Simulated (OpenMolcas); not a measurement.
# SiN2H6 (SMILES NN[SiH3]), step by step

Aim: a single-point energy (HF/ANO-RCC-MB), then the energy (CASSCF(2,2)/ANO-RCC-VDZP), then an energy scan (CASPT2(2,2)/ANO-RCC-VDZP), then the energy along one coordinate (SC-NEVPT2(2,2)/ANO-RCC-VDZP), then the energy along one coordinate (MC-PDFT[tPBE](2,2)/ANO-RCC-VDZP) of SiN2H6. 

Program for the calculation: OpenMolcas 26.06.

## 1. The molecule

SiN2H6: 9 atoms, total charge 0, spin state singlet. SMILES: `NN[SiH3]`. Geometry: relaxed at PBE0-D4/def2-TZVP. This is one conformer, not always the lowest.

Bond lengths: N1–N2 1.407 Å, N2–Si3 1.714 Å, N1–H4 1.014 Å, N1–H5 1.013 Å, N2–H6 1.005 Å, Si3–H7 1.494 Å, Si3–H8 1.491 Å, Si3–H9 1.486 Å. Some angles: N1–N2–Si3 123.5°, N1–N2–H6 112.1°, Si3–N2–H6 123.5°, N2–N1–H4 110.8°, N2–N1–H5 110.1°, N2–Si3–H7 112.3°, N2–Si3–H8 110.9°, N2–Si3–H9 107.1°, H4–N1–H5 108.5°, H7–Si3–H8 106.4°.

## 2. A single-point energy at HF/ANO-RCC-MB (DKH2) (run 1)

Input file input.xyz:

```xyz
9

N     -0.558800     0.925000    -1.203100
N     -0.285500     0.708200     0.159700
Si     0.408400    -0.736600     0.767500
H      0.267900     0.761300    -1.767500
H     -1.290500     0.297600    -1.515600
H     -0.377500     1.549300     0.701800
H      1.729200    -1.040000     0.139600
H     -0.469800    -1.907300     0.484500
H      0.576500    -0.557300     2.233000
```

Input file step1.inp:

```
&GATEWAY
  COORD = input.xyz
  BASIS = ANO-RCC-MB
  GROUP = NoSym

&SEWARD

&SCF
  PRORBITALS = 0

&LOCALISATION
  OCCUPIED
  FREEZE
  PIPEK-MEZEY

&LOCALISATION
  FILEORB = $Project.LocOrb
  VIRTUAL
  PIPEK-MEZEY
```

Run with:

```console
$ export MOLCAS_MEM=1860
$ pymolcas step1.inp > step1.log
```

The program printed:

```text
--- Start Module: gateway ---
[...]
--- Stop Module: gateway /rc=_RC_ALL_IS_WELL_ ---
[...]
      Basis functions           25
[...]
       Convergence after  10 Iterations
[...]
::    Total SCF energy                               -401.7098352759
[...]
      Total spin, S                                     0.0000000000
[...]
      Total electronic charge=   34.000000
      Total            charge=   -0.000000
[...]
      Dipole Moment (debye):
      Origin of the operator (angstrom)=    0.0007    0.0219    0.1151
                   X=  3.8000E-01               Y= -6.3437E-01               Z= -2.9870E-02           Total=  7.4008E-01
      Quadrupole Moment (debye*angstrom):
[...]
--- Start Module: localisation ---
[...]
--- Stop Module: localisation /rc=_RC_ALL_IS_WELL_ ---
--- Start Module: localisation ---
[...]
--- Stop Module: localisation /rc=_RC_ALL_IS_WELL_ ---
[...]
```

It took 2.9 s on 1 thread of Arm Neoverse V1, shared host; peak memory 0.38 GiB.

## 3. The energy at CASSCF(2,2)/ANO-RCC-VDZP (DKH2, RICD fitting) (run 2)

input.xyz is that of step 2.

Input file step2.inp:

```
* H6N2Si CASSCF

&GATEWAY
  Coord=input.xyz
  Basis=ANO-RCC-MB
  Group=NoSym

&SEWARD

&RASSCF
  FileOrb=$CurrDir/step1.LocOrb
  Alter=2
  1 12 17
  1 18 24
  Spin=1
  Nactel=2 0 0
  Inactive=16
  Ras2=2
  OrbListing=Nothing
>>> COPY $Project.RunFile RUNFIL1
>>> COPY $Project.RasOrb INPORB

&GATEWAY
  Coord=input.xyz
  Basis=ANO-RCC-VDZP
  Group=NoSym
  RICD

&SEWARD
>>> COPY $Project.RunFile RUNFIL2

&EXPBAS

&RASSCF
  FileOrb=$Project.ExpOrb
  Spin=1
  Nactel=2 0 0
  Inactive=16
  Ras2=2
  OrbListing=Nothing
  OrbAppear=Compact
```

Run with:

```console
$ export MOLCAS_MEM=1860
$ pymolcas step2.inp > step2.log
```

The program printed:

```text
--- Start Module: gateway ---
[...]
      Basis functions           25
[...]
      Number of active orbitals                  2
[...]
      Spin quantum number                      0.0
[...]
      Active orbitals                            2
[...]
      Number of CSFs                             3
[...]
      Number of root(s) required                 1
[...]
      Convergence after 11 iterations
[...]
      printout of CI-coefficients larger than  0.05 for root  1
      energy=    -401.729244
      conf/sym  11     Coeff  Weight
             1  20   0.99437 0.98876
             3  02  -0.10600 0.01124
      Natural orbitals and occupation numbers for root  1
      sym 1:   1.977528   0.022472
      ************************************************************************************************************************
      *                                                    Final results                                                     *
[...]
::    RASSCF root number  1 Total energy:   -401.72924442
[...]
      Basis functions           76
[...]
      Convergence after 14 iterations
[...]
      Natural orbitals and occupation numbers for root  1
      sym 1:   1.978013   0.021987
      ************************************************************************************************************************
      *                                                    Final results                                                     *
[...]
::    RASSCF root number  1 Total energy:   -402.02658150
[...]
      Total electronic charge=   34.000000
      Total            charge=   -0.000000
[...]
      Dipole Moment (debye):
      Origin of the operator (angstrom)=    0.0007    0.0219    0.1151
                   X=  1.7692E-01               Y= -2.9257E-01               Z= -2.8558E-01           Total=  4.4548E-01
      Quadrupole Moment (debye*angstrom):
[...]
```

It took 8.1 s on 1 thread of Arm Neoverse V1, shared host; peak memory 0.38 GiB.

## 4. An energy scan at CASPT2(2,2)/ANO-RCC-VDZP (DKH2, RICD fitting, ipea shift 0.25 Eh, pt2 variant SS) (run 3)

Input file step3.inp:

```
>>> COPY $CurrDir/step2.RasOrb $Project.RasOrb
>>> ForEach K in (1, 2, 3, 4, 5, 6, 7, 8, 9)
&GATEWAY
COORD=$CurrDir/point$K.xyz
BASIS=ANO-RCC-VDZP
GROUP=NoSym
RICD
&SEWARD
&RASSCF
FILEORB=$Project.RasOrb
SPIN=1
NACTEL=2 0 0
INACTIVE=16
RAS2=2
ORBLISTING=Nothing
ORBAPPEAR=Compact
&CASPT2
IMAGINARY=0.2
FROZEN=7
>>> EndDo
```

Run with:

```console
$ export MOLCAS_MEM=1860
$ pymolcas step3.inp > step3.log
```

The program printed:

```text
[...]
      Basis functions           76
[...]
      Number of active orbitals                  2
[...]
      Spin quantum number                      0.0
[...]
      Active orbitals                            2
[...]
      Number of CSFs                             3
[...]
      Number of root(s) required                 1
[...]
      Convergence after 14 iterations
[...]
      printout of CI-coefficients larger than  0.05 for root  1
      energy=    -402.001913
      conf/sym  11     Coeff  Weight
             1  20   0.99695 0.99390
             3  02  -0.07808 0.00610
      Natural orbitals and occupation numbers for root  1
      sym 1:   1.987806   0.012194
      ************************************************************************************************************************
      *                                                    Final results                                                     *
[...]
::    RASSCF root number  1 Total energy:   -402.00191256
[...]
::    CASPT2 Root  1     Total energy:   -402.44379953
[...]
      Convergence after 14 iterations
[...]
      Natural orbitals and occupation numbers for root  1
      sym 1:   1.977989   0.022011
      ************************************************************************************************************************
      *                                                    Final results                                                     *
[...]
      Convergence after 19 iterations
[...]
      Convergence after 22 iterations
[...]
      Convergence after 16 iterations
[...]
::    RASSCF root number  1 Total energy:   -401.93669874
[...]
::    CASPT2 Root  1     Total energy:   -402.34737907
[...]
      Convergence after 17 iterations
[...]
::    RASSCF root number  1 Total energy:   -401.93885069
[...]
      Reference weight:           0.87645
[...]
::    CASPT2 Root  1     Total energy:   -402.34846259
[...]
```

Wall time 54 s (1 thread of Arm Neoverse V1, shared host); peak memory 0.086 GiB.

The scan, from its lowest point:

| N2–N1 (Å) | energy (kJ/mol) |
| --- | --- |
| 1.266 | 58.9 |
| 1.407 | 0.0 |
| 1.547 | 21.0 |
| 1.758 | 106.0 |
| 2.040 | 223.0 |
| 2.391 | 310.6 |
| 2.813 | 321.9 |
| 3.376 | 312.0 |
| 4.220 | 309.2 |

## 5. The energy along one coordinate at SC-NEVPT2(2,2)/ANO-RCC-VDZP (DKH2, RICD fitting, pt2 variant SC-NEVPT2) (run 4)

Input file step4.input:

```
* H6N2Si NEVPT2
>>> EXPORT MOLCAS_PRINT=2
>>> COPY $CurrDir/step2.RasOrb $Project.RasOrb
>>> ForEach K in (1, 2, 3, 4, 5, 6, 7, 8, 9)

&gateway
 coord = $CurrDir/point$K.xyz
 basis = ANO-RCC-VDZP
 group = NoSym
 ricd

&seward

&rasscf
 fileorb = $Project.RasOrb
 spin = 1
 nactel = 2 0 0
 inactive = 16
 ras2 = 2
 orblisting = Nothing
 orbappear = Compact

&caspt2
 sc-nevpt2
 frozen = 7
>>> EndDo
```

Run with:

```console
$ export MOLCAS_MEM=1860
$ pymolcas step4.input > step4.log
```

The program printed:

```text
--- Start Module: gateway ---
[...]
      Basis functions           76
[...]
      Number of active orbitals                  2
[...]
      Spin quantum number                      0.0
[...]
      Active orbitals                            2
[...]
      Number of CSFs                             3
[...]
      Number of root(s) required                 1
[...]
      Convergence after 14 iterations
[...]
      printout of CI-coefficients larger than  0.05 for root  1
      energy=    -402.001913
      conf/sym  11     Coeff  Weight
             1  20   0.99695 0.99390
             3  02  -0.07808 0.00610
      Natural orbitals and occupation numbers for root  1
      sym 1:   1.987806   0.012194
      ************************************************************************************************************************
      *                                                    Final results                                                     *
[...]
::    RASSCF root number  1 Total energy:   -402.00191256
[...]
::    SC-NEVPT2 Root  1     Total energy:   -402.43884288
[...]
      Convergence after 14 iterations
[...]
      Natural orbitals and occupation numbers for root  1
      sym 1:   1.977989   0.022011
      ************************************************************************************************************************
      *                                                    Final results                                                     *
[...]
      Convergence after 19 iterations
[...]
      Convergence after 22 iterations
[...]
      Convergence after 16 iterations
[...]
::    RASSCF root number  1 Total energy:   -401.93669874
[...]
::    SC-NEVPT2 Root  1     Total energy:   -402.34254612
[...]
      Convergence after 17 iterations
[...]
::    RASSCF root number  1 Total energy:   -401.93885069
[...]
::    SC-NEVPT2 Root  1     Total energy:   -402.34379563
[...]
```

Wall time 52 s (1 thread of Arm Neoverse V1, shared host); peak memory 0.086 GiB.

The scan, from its lowest point:

| N2–N1 (Å) | energy (kJ/mol) |
| --- | --- |
| 1.266 | 64.1 |
| 1.407 | 0.0 |
| 1.547 | 16.9 |
| 1.758 | 100.2 |
| 2.040 | 222.6 |
| 2.391 | 317.5 |
| 2.813 | 327.9 |
| 3.376 | 317.0 |
| 4.220 | 313.7 |

Past 2.81 Å the energy drops again. On a bond that is being broken this is more likely a change to another orbital solution than a real barrier; the points needn't lie on one state.

## 6. An energy scan at MC-PDFT[tPBE](2,2)/ANO-RCC-VDZP (DKH2, RICD fitting) (run 5)

Input file step5.inp:

```
* H6N2Si MC-PDFT
>>> EXPORT MOLCAS_PRINT=2
>>> COPY $CurrDir/step2.RasOrb $Project.RasOrb
>>> ForEach K in (1, 2, 3, 4, 5, 6, 7, 8, 9)
&GATEWAY
COORD = $CurrDir/point$K.xyz
BASIS = ANO-RCC-VDZP
GROUP = NoSym
RICD
&SEWARD
&RASSCF
FILEORB = $Project.RasOrb
SPIN = 1
NACTEL = 2 0 0
INACTIVE = 16
RAS2 = 2
ORBLISTING = Nothing
ORBAPPEAR = Compact
&MCPDFT
KSDFT = T:PBE
>>> EndDo
```

Run with:

```console
$ export MOLCAS_MEM=1860
$ pymolcas step5.inp > step5.log
```

The program printed:

```text
--- Start Module: gateway ---
[...]
      Basis functions           76
[...]
      Number of active orbitals                  2
[...]
      Spin quantum number                      0.0
[...]
      Active orbitals                            2
[...]
      Number of CSFs                             3
[...]
      Number of root(s) required                 1
[...]
      Convergence after 14 iterations
[...]
      printout of CI-coefficients larger than  0.05 for root  1
      energy=    -402.001913
      conf/sym  11     Coeff  Weight
             1  20   0.99695 0.99390
             3  02  -0.07808 0.00610
      Natural orbitals and occupation numbers for root  1
      sym 1:   1.987806   0.012194
      ************************************************************************************************************************
      *                                                    Final results                                                     *
[...]
::    RASSCF root number  1 Total energy:   -402.00191256
[...]
::    MCPDFT root number  1 Total energy:   -402.95064418
[...]
      Convergence after 14 iterations
[...]
      Natural orbitals and occupation numbers for root  1
      sym 1:   1.977989   0.022011
      ************************************************************************************************************************
      *                                                    Final results                                                     *
[...]
      Convergence after 19 iterations
[...]
      Convergence after 22 iterations
[...]
      Convergence after 16 iterations
[...]
::    RASSCF root number  1 Total energy:   -401.93669874
[...]
::    MCPDFT root number  1 Total energy:   -402.83296344
[...]
      Convergence after 17 iterations
[...]
::    RASSCF root number  1 Total energy:   -401.93885069
[...]
::    MCPDFT root number  1 Total energy:   -402.83434265
[...]
```

It took 60 s on 1 thread of Arm Neoverse V1, shared host; peak memory 0.086 GiB.

The scan, from its lowest point:

| N2–N1 (Å) | energy (kJ/mol) |
| --- | --- |
| 1.266 | 52.2 |
| 1.407 | 0.0 |
| 1.547 | 25.6 |
| 1.758 | 118.1 |
| 2.040 | 249.8 |
| 2.391 | 355.4 |
| 2.813 | 372.1 |
| 3.376 | 361.2 |
| 4.220 | 357.5 |

Past 2.81 Å the energy drops again. On a bond that is being broken this is more likely a change to another orbital solution than a real barrier; the points needn't lie on one state.

## 7. Results

| quantity | value |
| --- | --- |
| run 1, HF/ANO-RCC-MB: total energy | -401.70984 Eh |
| run 1, HF/ANO-RCC-MB: dipole moment | 0.74 D |
| run 1, HF/ANO-RCC-MB: HOMO energy | -10.86 eV |
| run 1, HF/ANO-RCC-MB: LUMO energy | 7.65 eV |
| run 1, HF/ANO-RCC-MB: HOMO–LUMO gap | 18.51 eV |
| run 2, CASSCF(2,2)/ANO-RCC-VDZP: total energy | -402.02658 Eh |
| run 2, CASSCF(2,2)/ANO-RCC-VDZP: dipole moment (CASSCF density) | 0.45 D |
| run 3, CASPT2(2,2)/ANO-RCC-VDZP: lowest energy of the scan | -402.46623 Eh |
| run 4, SC-NEVPT2(2,2)/ANO-RCC-VDZP: lowest energy of the scan | -402.46327 Eh |
| run 5, MC-PDFT[tPBE](2,2)/ANO-RCC-VDZP: lowest energy of the scan | -402.97052 Eh |

What this shows: Mulliken charges (run 1, HF/ANO-RCC-MB) run from -0.57 on N2 to +0.56 on Si3; they depend strongly on the basis.
